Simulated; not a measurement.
This script for a ladder of methods at one geometry of H2Si, SMILES [SiH2] with the program, Python API holds a mistake.

`h2si.xyz`
```text
2

Si   -0.31379    0.29933   -0.13646
H     0.85057    0.79853    0.55305
```

The script, `methods_h2si.py`:
```python
"""H2Si at several levels of theory."""

from pathlib import Path
import logging
import sys

import dft as az
import numpy as np

logging.basicConfig(stream=sys.stdout, format="%(levelname)s %(message)s")
logger = logging.getLogger("dft_job")
logger.setLevel(logging.INFO)

BASIS = "def2-SVP"


def main() -> None:
    system = az.Crystal.molecule_from_extxyz("h2si.xyz")

    calculation = system.calculation().basis(gaussian=BASIS)

    logger.info("functional    E (Ha)        dipole (D)   HOMO (eV)  LUMO (eV)")
    for name in ["r2scan", "b3lyp", "lc_wpbe", "r2scan0", "revpbe"]:
        report = calculation.functional(name).forces().orbitals().run(threads=1, runs_dir="runs").report
        lines = Path(report["orbitals_path"]).read_text().splitlines()
        field_of = lambda key: [line.split("=")[1].strip() for line in lines if line.startswith(key)]
        orbitals = [(27.211386 * float(e), s, float(n)) for e, s, n in zip(field_of("Ene="), field_of("Spin="), field_of("Occup="))]
        homo = max(e for e, _, n in orbitals if n > 0.5)
        lumo = min(e for e, _, n in orbitals if n < 0.5)
        dipole = 4.803205 * np.linalg.norm(report["charge_distribution"]["dipole_moment_e_ang"])
        logger.info(f"{name:10s} {report['free_energy_ev'] / 27.211386246:14.6f} {dipole:9.3f} {homo:11.3f} {lumo:10.3f}")


if __name__ == "__main__":
    main()
```

```console
$ python methods_h2si.py
INFO functional    E (Ha)        dipole (D)   HOMO (eV)  LUMO (eV)
INFO r2scan        -289.852382     0.588      -3.559     -3.780
INFO b3lyp         -289.908744     0.454      -3.601     -3.155
INFO lc_wpbe       -289.783233     0.610      -3.714     -0.667
INFO r2scan0       -289.850295     0.577      -3.599     -2.927
INFO revpbe        -289.827289     0.523      -3.526     -3.860
```

The script ran to its end, but the result can't be trusted. Why?

The fault: an atom is missing. Mended:

```diff
--- h2si.xyz
+++ h2si.xyz
@@ -1 +1 @@
-2
+3
@@ -4,0 +5 @@
+H    -0.53678   -1.09786   -0.41659
```

The mended script runs so:

`python methods_h2si.py` gives:
```text
INFO functional    E (Ha)        dipole (D)   HOMO (eV)  LUMO (eV)
INFO r2scan        -290.449669     1.657      -4.825     -3.771
INFO b3lyp         -290.510162     1.531      -5.452     -3.210
INFO lc_wpbe       -290.385312     1.647      -8.255     -0.693
INFO r2scan0       -290.447310     1.654      -5.774     -2.934
INFO revpbe        -290.424845     1.585      -4.608     -3.885
```

Reading the output:
- Total energies depend on the basis set; only differences at equal settings carry meaning.
- The geometry is a force-field or estimated start, not a minimum of this method, and the basis set is short of its limit. A lower total doesn't mark the better method: functionals have no common bound, and MP2 and coupled cluster aren't variational.
- b3lyp holds the VWN-RPA fit, as in Gaussian; the form of ORCA and Turbomole is b3lyp5.
- Levels such as HOMO and LUMO are orbital energies: with these approximate functionals they aren't the ionisation energy and electron affinity, and their gap isn't the fundamental gap.
- It ran for 2.7 s on 1 thread of Arm Neoverse V2, on a shared host, peak memory 0.15 GiB.
